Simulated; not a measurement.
Cartesian coordinates (Å):
```xyz
11

C     -0.0762     1.1845     0.0229
C      1.1561     0.5537     0.0684
C      1.1894    -0.8330     0.0389
N      0.1025    -1.5939    -0.0308
C     -1.0731    -0.9764    -0.0739
C     -1.2176     0.4032    -0.0499
H     -0.1458     2.2663     0.0438
H      2.0769     1.1216     0.1258
H      2.1401    -1.3586     0.0732
H     -1.9486    -1.6177    -0.1307
H     -2.2037     0.8504    -0.0877
```
Charge 0, multiplicity 1.

Calculation: frozen-core CCSD(T)/cc-pVTZ // PBE0-D3(BJ)/def2-TZVP. The restricted HF reference is unstable towards unrestricted orbitals.

```
Property                       Result
----------------------  -------------
HF energy               -246.77735 Ha
MP2 correlation energy    -0.98238 Ha
```

Question: Estimate the CCSD correlation energy, the (T) correction, the total energy and the T1 diagnostic.

Answer: 
| Quantity | Result |
|---|---|
| CCSD correlation energy | -1.00049 Ha |
| (T) correction | -0.05362 Ha |
| CCSD(T) total energy | -247.83146 Ha |
| T1 diagnostic | 0.012 |
